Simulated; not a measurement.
A nudged elastic band was laid between two geometries of AlH7OSi (10 atoms, charge 0, multiplicity 1).

Method: RKS PBE-D4/def2-SVP.

```yaml
movable_images: 7
climbing_image: yes
spring: 5.0 eV/Å²
optimiser: quadratic models (default)
start_path: through a guess of the saddle point
force_threshold: 0.05 eV/Å
iteration_limit: 60
end_points: relaxed
```

Initial state:

```xyz
10
Properties=species:S:1:pos:R:3
Al -1.695 0.202 0.001
H -2.390 -0.540 1.248
H -2.391 0.108 -1.446
H -0.820 1.540 0.325
H 0.136 -1.733 -0.378
O 0.035 -0.776 -0.219
Si 1.482 0.160 0.071
H 2.570 -0.859 -0.137
H 1.494 0.652 1.480
H 1.579 1.247 -0.945
```

Final state:

```xyz
10
Properties=species:S:1:pos:R:3
Al -1.510 0.525 -0.208
H -1.983 -1.666 0.576
H -2.226 0.164 -1.586
H -2.274 1.112 1.061
H -1.210 -1.647 0.570
O 0.207 0.448 -0.149
Si 1.858 0.305 -0.083
H 2.242 -1.152 -0.018
H 2.405 0.995 1.140
H 2.492 0.916 -1.304
```

Problem. Which bonds break or form, and what moves?

Solution. Bonds broken: Al1–H2, H5–O6. Bonds formed: H2–H5. AlH7OSi becomes AlH5OSi + H2.

Problem. What energy profile does the band end with?

Solution. The run converged. The highest image is number 4 of 0 to 8, 36.4 kJ/mol above the first end and 84.3 kJ/mol above the last; the last end lies 47.8 kJ/mol below the first. A vibrational analysis at the climbing image gives one clearly imaginary mode, 995i cm⁻¹: a first-order saddle point. The orbitals stay closed-shell, which can raise the energy where a bond breaks towards radicals; this wasn't checked here.

```
image  path coordinate (Å)  energy (kJ/mol)  Al1–H2 (Å)  H5–O6 (Å)  H2–H5 (Å)
    0                 0.00              0.0        1.61       0.98       3.23
    1                 0.76              1.7        1.61       0.98       2.82
    2                 1.53              4.5        1.62       0.98       2.46
    3                 2.29             11.3        1.63       0.98       1.99
    4                 3.06             36.4        1.76       1.19       1.13
    5                 3.63            -21.6        2.06       1.78       0.80
    6                 4.21            -45.8        2.32       2.34       0.78
    7                 4.78            -47.7        2.38       2.64       0.77
    8                 5.35            -47.8        2.37       2.63       0.77
```

Problem. What is the geometry of the highest image?

Solution. 
```xyz
10
Properties=species:S:1:pos:R:3
Al -1.741 0.299 -0.206
H -1.706 -1.192 0.725
H -2.401 0.083 -1.643
H -2.016 1.563 0.730
H -0.626 -1.010 0.462
O 0.086 -0.273 -0.142
Si 1.746 0.061 -0.004
H 2.503 -1.225 -0.154
H 2.049 0.675 1.334
H 2.106 1.019 -1.102
```

Problem. What are the harmonic wavenumbers there?

Solution. 995i, 33, 47, 144, 443, 459, 572, 687, 699, 736, 751, 847, 905, 920, 969, 1092, 1159, 1603, 1878, 1896, 1904, 2172, 2185, 2192 cm⁻¹.

The band took 14 iterations and roughly 2.4 core-minutes.

Run time: 77 s on 2 threads of Intel(R) Xeon(R) Platinum 8488C (Sapphire Rapids), with other jobs on the host, peak memory 0.14 GiB.
